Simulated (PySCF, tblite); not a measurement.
Isomers of C4H5ClO, one GFN2-xTB conformer each. Single-point energies are computed at PBE0/pcSseg-1 (PySCF, gas phase, no added dispersion term), electronic only.

Question: Rank them by PBE0/pcSseg-1 energy, lowest first (kcal/mol).
A. `[CH2:1]=[C:2]([CH3:3])[C:4](=[O:5])[Cl:6]` with C1–C2–C4–O5 -2° (methacryloyl chloride)
B. `[O:1]=[C:2]([Cl:3])[CH:4]1[CH2:5][CH2:6]1` with O1–C2–C4–C5 145°
C. `[CH3:1][C:2](=[O:3])/[CH:4]=[CH:5]/[Cl:6]` with C1–C2–C4–C5 179°
D. `[CH2:1]=[CH:2][CH2:3][C:4](=[O:5])[Cl:6]` with C1–C2–C3–C4 -129°, C2–C3–C4–O5 -8°

Answer: A (0.0), B (1.9), D (3.2), C (5.8).

Neighbours under 2.5 kcal/mol apart (C=C(C)C(=O)Cl and O=C(Cl)C1CC1; O=C(Cl)C1CC1 and C=CCC(=O)Cl) can change places with a better method, another conformer or zero-point energy. GFN2-xTB itself gives, in the same order: 4.3, 0.0, 9.0, 10.1. GFN2-xTB puts O=C(Cl)C1CC1 lowest instead; measured from each level's own lowest isomer, the values differ by up to 5.8 kcal/mol (C=CCC(=O)Cl: 9.0 against 3.2).

Q: Which frontier levels, dipoles and rotational constants go with these structures?

A: 
| SMILES | HOMO (eV, PBE0/pcSseg-1) | LUMO (eV) | dipole (D) | A, B, C (MHz) |
| --- | --- | --- | --- | --- |
| C=C(C)C(=O)Cl | -8.37 | -2.18 | 3.37 | 4413, 2502, 1613 |
| O=C(Cl)C1CC1 | -8.38 | -0.95 | 3.54 | 4468, 2518, 1840 |
| C=CCC(=O)Cl | -8.11 | -1.05 | 2.85 | 7405, 1456, 1270 |
| CC(=O)/C=C/Cl | -7.56 | -1.92 | 2.33 | 9408, 1214, 1082 |

Q: What happens when harmonic zero-point energies from GFN2-xTB frequencies are added?

A: 
```json
{"SMILES": "C=C(C)C(=O)Cl", "ZPE (kcal/mol)": "49.4", "electronic (kcal/mol)": "0.0", "with ZPE (kcal/mol)": "0.0"}
{"SMILES": "O=C(Cl)C1CC1", "ZPE (kcal/mol)": "50.6", "electronic (kcal/mol)": "1.9", "with ZPE (kcal/mol)": "3.1"}
{"SMILES": "C=CCC(=O)Cl", "ZPE (kcal/mol)": "49.2", "electronic (kcal/mol)": "3.2", "with ZPE (kcal/mol)": "3.0"}
{"SMILES": "CC(=O)/C=C/Cl", "ZPE (kcal/mol)": "49.1", "electronic (kcal/mol)": "5.8", "with ZPE (kcal/mol)": "5.4"}
```

The zero-point energies span 1.5 kcal/mol. The lowest isomer stays, but the order above it changes.

Wall time of the runs with 11 atoms in the input, where recorded: PBE0/pcSseg-1 NMR shielding in PySCF (4 runs), 9.2 to 13 s each. They ran on one thread of Arm Neoverse V1 or Arm Neoverse V2 (where recorded). Some hosts were shared with other jobs.
